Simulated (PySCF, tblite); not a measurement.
# C₃H₄O₂: changes of charge

Wanted: changes of charge for C₃H₄O₂ (`C=CC(=O)O`).

Programs: tblite 0.8.0 and PySCF 2.14.0, with routines of our own; each step states its level. All values are computed. Atoms count from 0.

## (1) The starting structure

9 atoms, charge 0, multiplicity 1; geometry from: start built from the parent or by distance geometry.

## (2) Optimising the geometry with GFN2-xTB

The job: settings as JSON, then the geometry in Å.

```
{"job": {"kind": "relax", "xc": "GFN2-xTB", "basis": "xTB"}, "charge": 0, "multiplicity": 1}
C     -1.467300    -0.453400    -0.402500
C     -0.420100    -0.447700     0.357800
C      0.746000     0.358600    -0.017700
O      0.717800     1.081000    -1.078500
O      1.885600     0.400100     0.760800
H     -2.383600    -1.041900    -0.165500
H     -1.440600     0.181800    -1.295700
H     -0.319800    -1.019400     1.284000
H      2.709200     0.952900     0.507200
```

The run is started by

```bash
> OMP_NUM_THREADS=1 python redox_run.py task.json out
```

This one command runs all jobs of the session in turn.

Output:

```text
step      E/eV     max force
  0    -450.13738    5.519
  1    -450.32895    5.153
  2    -450.54765    1.148
  3    -450.59212    1.229
  4    -450.65436    0.648
  5    -450.68990    0.412
  6    -450.69782    0.304
  7    -450.70887    0.271
  8    -450.71356    0.241
  9    -450.71640    0.116
 10    -450.71764    0.107
 11    -450.71875    0.121
 12    -450.71970    0.116
 13    -450.72084    0.097
 14    -450.72223    0.111
 15    -450.72387    0.133
 16    -450.72531    0.121
 17    -450.72612    0.081
 18    -450.72649    0.065
 19    -450.72676    0.065
 20    -450.72705    0.066
 21    -450.72731    0.046
 22    -450.72745    0.033
 23    -450.72750    0.022
 24    -450.72752    0.013
 25    -450.72754    0.011
 26    -450.72756    0.014
 27    -450.72758    0.013
 28    -450.72758    0.007
```

Step by step:

```
step  energy from step 0 (eV)  largest force (eV/Å)
   0                   0.0000                5.5194
   1                  -0.1916                5.1533
   2                  -0.4103                1.1477
   3                  -0.4547                1.2293
   4                  -0.5170                0.6478
   5                  -0.5525                0.4125
   6                  -0.5604                0.3038
   7                  -0.5715                0.2711
   8                  -0.5762                0.2408
   9                  -0.5790                0.1159
  10                  -0.5803                0.1069
  11                  -0.5814                0.1213
  12                  -0.5823                0.1161
  13                  -0.5835                0.0970
  14                  -0.5849                0.1112
  15                  -0.5865                0.1325
  16                  -0.5879                0.1205
  17                  -0.5887                0.0812
  18                  -0.5891                0.0653
  19                  -0.5894                0.0646
  20                  -0.5897                0.0665
  21                  -0.5899                0.0458
  22                  -0.5901                0.0328
  23                  -0.5901                0.0220
  24                  -0.5901                0.0127
  25                  -0.5902                0.0112
  26                  -0.5902                0.0145
  27                  -0.5902                0.0129
  28                  -0.5902                0.0070
```

Close pairs (by a distance rule), those that changed most:

```
 bond  before (Å)  after (Å)  change (Å)
C2–O3       1.284      1.204      -0.079
O4–H8       1.024      0.970      -0.054
C0–H5       1.114      1.076      -0.038
C2–O4       1.381      1.343      -0.038
C0–C1       1.294      1.325      +0.031
C0–H6       1.096      1.078      -0.018
C1–H7       1.093      1.079      -0.014
C1–C2       1.467      1.476      +0.010
```

The final coordinates are the input of the step that follows.

## (3) Harmonic vibrations with GFN2-xTB

The job: settings as JSON, then the geometry in Å.

```
{"job": {"kind": "ir", "xc": "GFN2-xTB", "basis": "xTB"}, "charge": 0, "multiplicity": 1}
C     -1.472591    -0.447927    -0.395979
C     -0.366815    -0.405173     0.332962
C      0.784302     0.424802    -0.073164
O      0.843210     1.119695    -1.055225
O      1.799663     0.323070     0.799407
H     -2.322957    -1.046378    -0.118098
H     -1.543989     0.129823    -1.303402
H     -0.237878    -0.961119     1.248950
H      2.544178     0.875194     0.514190
```

Output:

```text
mode    cm-1     km/mol
  1      97.2      2.26
  2     240.1      3.19
  3     436.3      5.60
  4     466.6     21.05
  5     605.9     21.90
  6     641.5    167.96
  7     775.0     65.32
  8     852.3     12.81
  9     917.3      6.43
 10    1017.2     34.17
 11    1037.6     23.35
 12    1126.7    344.04
 13    1202.3     27.95
 14    1286.7     97.91
 15    1376.6     21.97
 16    1674.5     37.30
 17    1766.9    385.79
 18    3096.2      7.53
 19    3102.0      6.04
 20    3138.8     16.88
 21    3456.3     33.64
ZPE 169.356  H(298)-E 185.551  G(298)-E 95.486 kJ/mol  S 302.08 J/(mol K)
```

The strongest bands and the atoms that carry them (share of the mass-weighted mode):

```csv
cm⁻¹,km/mol,atoms
642,168.0,H8 78 %
775,65.3,"C2 55 %, C1 19 %"
1017,34.2,"H6 46 %, H7 45 %"
1127,344.0,"O4 36 %, H8 25 %, C2 22 %"
1287,97.9,"H7 31 %, C2 27 %, C1 13 %"
1674,37.3,"C1 50 %, C0 42 %"
1767,385.8,"C2 63 %, O3 34 %"
3456,33.6,H8 94 %
```

## (4) Geometry optimisation at PBE0-D3(BJ)/ma-def2-SVP

The job, as its differences from that of step 3:

```diff
@@ -1,2 +1,2 @@
-{"job": {"kind": "ir", "xc": "GFN2-xTB", "basis": "xTB"}, "charge": 0, "multiplicity": 1}
+{"job": {"xc": "PBE0", "basis": "ma-def2-SVP", "d3": "d3bj", "grid": 1, "kind": "geom"}, "charge": 0, "multiplicity": 1}
 C     -1.472591    -0.447927    -0.395979
```

Output:

```text
step   0  E = -266.68719180  max force = 0.009774
step   1  E = -266.68811143  max force = 0.001117
step   2  E = -266.68812891  max force = 0.000204
step   3  E = -266.68813743  max force = 0.000392
optimisation converged
```

It took 26 s on 1 thread of Intel Xeon Platinum 8259CL at 2.50GHz, shared host; peak memory 0.42 GiB.

Along the way:

```csv
step,energy from step 0 (eV),largest force component (eV/Å)
0,0.0000,0.5026
1,-0.0250,0.0574
2,-0.0255,0.0105
3,-0.0257,0.0202
```

Distances of close pairs at the start and the end, largest changes first:

```csv
bond,before (Å),after (Å),change (Å)
C0–H5,1.076,1.092,+0.016
C0–H6,1.078,1.094,+0.016
C1–H7,1.079,1.092,+0.013
C0–C1,1.325,1.335,+0.010
C1–C2,1.476,1.482,+0.005
C2–O3,1.204,1.206,+0.002
O4–H8,0.970,0.969,-0.001
C2–O4,1.343,1.342,-0.000
```

The end geometry stands in the next job.

| at the end point | value |
| --- | --- |
| rotational constants (GHz, main isotopes) | 11.178, 4.253, 3.081 |
| dipole moment (D) | 1.57 |

## (5) Harmonic vibrations (C3H4O2): PBE0-D3(BJ)/ma-def2-SVP

The job: settings as JSON, then the geometry in Å.

```
{"job": {"xc": "PBE0", "basis": "ma-def2-SVP", "d3": "d3bj", "grid": 2, "kind": "hessian"}, "charge": 0, "multiplicity": 1}
C     -1.449447    -0.489220    -0.427689
C     -0.354986    -0.419378     0.333890
C      0.787148     0.439298    -0.057400
O      0.859841     1.104198    -1.061415
O      1.770116     0.401475     0.855814
H     -2.298399    -1.116286    -0.147304
H     -1.513761     0.089074    -1.353835
H     -0.256021    -0.979851     1.266430
H      2.478499     0.982454     0.540532
```

Output:

```text
coarse grid: 7912 points
cycle   1  E = -266.4982037706  dE =  7.635e-01  |g| = 8.461e-01  |ddm| = 3.763e+00
cycle   2  E = -266.1767920312  dE =  3.214e-01  |g| = 1.546e+00  |ddm| = 3.267e+00
cycle   3  E = -266.6242310888  dE = -4.474e-01  |g| = 2.729e-01  |ddm| = 2.591e+00
cycle   4  E = -266.6382735030  dE = -1.404e-02  |g| = 6.937e-02  |ddm| = 2.987e-01
cycle   5  E = -266.6390825224  dE = -8.090e-04  |g| = 1.930e-02  |ddm| = 7.470e-02
cycle   6  E = -266.6391757931  dE = -9.327e-05  |g| = 3.461e-03  |ddm| = 2.433e-02
cycle   7  E = -266.6391783512  dE = -2.558e-06  |g| = 1.214e-03  |ddm| = 5.039e-03
final grid: 77528 points
cycle   8  E = -266.6881399676  dE = -7.092e-06  |g| = 1.013e-02  |ddm| = 3.875e-02
cycle   9  E = -266.6881018800  dE =  3.809e-05  |g| = 1.723e-02  |ddm| = 2.857e-02
cycle  10  E = -266.6881603628  dE = -5.848e-05  |g| = 2.140e-03  |ddm| = 1.970e-02
cycle  11  E = -266.6881612753  dE = -9.125e-07  |g| = 2.691e-04  |ddm| = 2.101e-03
cycle  12  E = -266.6881612891  dE = -1.383e-08  |g| = 8.355e-05  |ddm| = 3.092e-04
cycle  13  E = -266.6881612907  dE = -1.562e-09  |g| = 2.948e-05  |ddm| = 1.151e-04
cycle  14  E = -266.6881612909  dE = -1.965e-10  |g| = 1.053e-05  |ddm| = 3.614e-05
cycle  15  E = -266.6881612909  dE = -2.785e-11  |g| = 1.547e-06  |ddm| = 1.287e-05
converged SCF energy = -266.6881612909

mode    cm-1
  1     123.5
  2     270.7
  3     485.4
  4     501.4
  5     633.8
  6     656.1
  7     845.0
  8     858.1
  9    1007.9
 10    1018.7
 11    1066.4
 12    1194.9
 13    1275.1
 14    1363.4
 15    1432.2
 16    1727.2
 17    1857.6
 18    3174.6
 19    3224.6
 20    3287.5
 21    3815.6
ZPE 178.361  H(298)-E 193.939  G(298)-E 104.994 kJ/mol  S 298.32 J/(mol K)
```

It took 3.4 min on 1 thread of Intel Xeon Platinum 8259CL at 2.50GHz, shared host; peak memory 1.6 GiB.

Zero-point energy 178.36 kJ/mol (xTB gave 169.36).

## (6) Single point (C₃H₄O₂): wB97X-D3(BJ)/ma-def2-TZVP

Geometry: PBE0-D3(BJ)/ma-def2-SVP.

The job, as its differences from that of step 5:

```diff
@@ -1,2 +1,2 @@
-{"job": {"xc": "PBE0", "basis": "ma-def2-SVP", "d3": "d3bj", "grid": 2, "kind": "hessian"}, "charge": 0, "multiplicity": 1}
+{"job": {"kind": "sp", "xc": "wB97X", "basis": "ma-def2-TZVP", "d3": "d3bj", "grid": 2}, "charge": 0, "multiplicity": 1}
 C     -1.449447    -0.489220    -0.427689
```

Output:

```text
coarse grid: 7912 points
cycle   1  E = -267.1894465894  dE =  9.156e-01  |g| = 9.352e-01  |ddm| = 2.241e+00
cycle   2  E = -267.1191645231  dE =  7.028e-02  |g| = 1.203e+00  |ddm| = 1.354e+00
cycle   3  E = -267.3555527833  dE = -2.364e-01  |g| = 1.271e-01  |ddm| = 7.418e-01
cycle   4  E = -267.3578995090  dE = -2.347e-03  |g| = 6.174e-02  |ddm| = 1.061e-01
cycle   5  E = -267.3585823278  dE = -6.828e-04  |g| = 9.432e-03  |ddm| = 5.337e-02
cycle   6  E = -267.3586133205  dE = -3.099e-05  |g| = 3.437e-03  |ddm| = 1.747e-02
cycle   7  E = -267.3586179388  dE = -4.618e-06  |g| = 1.342e-03  |ddm| = 6.354e-03
final grid: 77528 points
cycle   8  E = -267.3541024949  dE = -3.553e-05  |g| = 5.184e-03  |ddm| = 4.107e-02
cycle   9  E = -267.3541015660  dE =  9.289e-07  |g| = 5.786e-03  |ddm| = 5.427e-03
cycle  10  E = -267.3541069236  dE = -5.358e-06  |g| = 5.699e-04  |ddm| = 3.120e-03
cycle  11  E = -267.3541069745  dE = -5.091e-08  |g| = 3.590e-04  |ddm| = 5.426e-04
cycle  12  E = -267.3541069993  dE = -2.476e-08  |g| = 6.159e-05  |ddm| = 3.372e-04
cycle  13  E = -267.3541070010  dE = -1.744e-09  |g| = 2.778e-05  |ddm| = 1.241e-04
converged SCF energy = -267.3541070010
```

Run time: 16 s. Hardware: 1 thread of Intel Xeon Platinum 8259CL at 2.50GHz, shared host; peak memory 0.65 GiB.

## (7) Single point (C₃H₄O₂+ (doublet)): wB97X-D3(BJ)/ma-def2-TZVP

Geometry: PBE0-D3(BJ)/ma-def2-SVP, that of another charge or spin state.

The job, as its differences from that of step 6:

```diff
@@ -1,2 +1,2 @@
-{"job": {"kind": "sp", "xc": "wB97X", "basis": "ma-def2-TZVP", "d3": "d3bj", "grid": 2}, "charge": 0, "multiplicity": 1}
+{"job": {"kind": "sp", "xc": "wB97X", "basis": "ma-def2-TZVP", "d3": "d3bj", "grid": 2}, "charge": 1, "multiplicity": 2}
 C     -1.449447    -0.489220    -0.427689
```

Output:

```text
final grid: 77528 points
cycle   1  E = -266.9579306864  dE = -4.281e-06  |g| = 1.120e-03  |ddm| = 2.327e-03
cycle   2  E = -266.9579346869  dE = -4.000e-06  |g| = 2.055e-03  |ddm| = 2.453e-03
cycle   3  E = -266.9579366363  dE = -1.949e-06  |g| = 1.212e-03  |ddm| = 7.788e-04
cycle   4  E = -266.9579339139  dE =  2.722e-06  |g| = 1.225e-03  |ddm| = 1.301e-03
cycle   5  E = -266.9579047194  dE =  2.919e-05  |g| = 1.287e-03  |ddm| = 1.392e-02
cycle   6  E = -266.9579834391  dE = -7.872e-05  |g| = 1.333e-03  |ddm| = 3.775e-02
cycle   7  E = -266.9580743773  dE = -9.094e-05  |g| = 1.563e-03  |ddm| = 4.411e-02
cycle   8  E = -266.9580809450  dE = -6.568e-06  |g| = 1.604e-03  |ddm| = 3.222e-03
cycle   9  E = -266.9579940038  dE =  8.694e-05  |g| = 1.908e-03  |ddm| = 4.181e-02
cycle  10  E = -266.9581092650  dE = -1.153e-04  |g| = 1.518e-03  |ddm| = 5.515e-02
cycle  11  E = -266.9581506040  dE = -4.134e-05  |g| = 1.436e-03  |ddm| = 1.948e-02
...
cycle 153  E = -266.9581021566  dE = -1.384e-07  |g| = 1.462e-03  |ddm| = 2.851e-04
cycle 154  E = -266.9580949962  dE =  7.160e-06  |g| = 2.264e-03  |ddm| = 3.025e-03
cycle 155  E = -266.9580900002  dE =  4.996e-06  |g| = 2.307e-03  |ddm| = 2.342e-03
cycle 156  E = -266.9580944363  dE = -4.436e-06  |g| = 1.167e-03  |ddm| = 1.835e-03
cycle 157  E = -266.9580895821  dE =  4.854e-06  |g| = 1.861e-03  |ddm| = 2.114e-03
cycle 158  E = -266.9580856129  dE =  3.969e-06  |g| = 2.004e-03  |ddm| = 1.812e-03
cycle 159  E = -266.9580837032  dE =  1.910e-06  |g| = 1.809e-03  |ddm| = 1.038e-03
cycle 160  E = -266.9580833206  dE =  3.826e-07  |g| = 1.544e-03  |ddm| = 3.851e-04
not converged; second-order solver
second-order solver failed: KeyError
SCF not converged, last energy = -266.9580833206
```

Wall time 9.3 min (1 thread of Intel Xeon Platinum 8259CL at 2.50GHz, shared host); peak memory 1.2 GiB.

**What went wrong.** After 160 cycles the gradient is still 1.5e-03. Cure: try a level shift, damping or smearing: with standard settings such a stall mostly means levels near the gap that swap their filling. Numbers printed on the way are no properties of the molecule.

## (8) Single point (C₃H₄O₂− (doublet)): wB97X-D3(BJ)/ma-def2-TZVP

Geometry: PBE0-D3(BJ)/ma-def2-SVP, that of another charge or spin state.

The job, as its differences from that of step 7:

```diff
@@ -1,2 +1,2 @@
-{"job": {"kind": "sp", "xc": "wB97X", "basis": "ma-def2-TZVP", "d3": "d3bj", "grid": 2}, "charge": 1, "multiplicity": 2}
+{"job": {"kind": "sp", "xc": "wB97X", "basis": "ma-def2-TZVP", "d3": "d3bj", "grid": 2}, "charge": -1, "multiplicity": 2}
 C     -1.449447    -0.489220    -0.427689
```

Output:

```text
final grid: 77528 points
cycle   1  E = -267.3241832563  dE = -1.540e-02  |g| = 1.663e-01  |ddm| = 7.855e-01
cycle   2  E = -267.3299384246  dE = -5.755e-03  |g| = 1.306e-01  |ddm| = 6.422e-01
cycle   3  E = -267.3380734602  dE = -8.135e-03  |g| = 1.115e-02  |ddm| = 1.464e-01
cycle   4  E = -267.3381941217  dE = -1.207e-04  |g| = 6.117e-03  |ddm| = 6.424e-02
cycle   5  E = -267.3383034737  dE = -1.094e-04  |g| = 2.930e-03  |ddm| = 1.027e-01
cycle   6  E = -267.3383327080  dE = -2.923e-05  |g| = 1.960e-03  |ddm| = 5.164e-02
cycle   7  E = -267.3383441040  dE = -1.140e-05  |g| = 8.022e-04  |ddm| = 3.245e-02
cycle   8  E = -267.3383473098  dE = -3.206e-06  |g| = 3.871e-04  |ddm| = 1.433e-02
cycle   9  E = -267.3383478966  dE = -5.867e-07  |g| = 1.708e-04  |ddm| = 3.215e-03
cycle  10  E = -267.3383480590  dE = -1.625e-07  |g| = 7.662e-05  |ddm| = 2.288e-03
cycle  11  E = -267.3383481068  dE = -4.775e-08  |g| = 3.494e-05  |ddm| = 1.969e-03
cycle  12  E = -267.3383481122  dE = -5.433e-09  |g| = 2.094e-05  |ddm| = 3.672e-04
converged SCF energy = -267.3383481122
```

Run time: 31 s. Hardware: 1 thread of Intel Xeon Platinum 8259CL at 2.50GHz, shared host; peak memory 0.75 GiB.

(Part 1 of 3 ends here.)
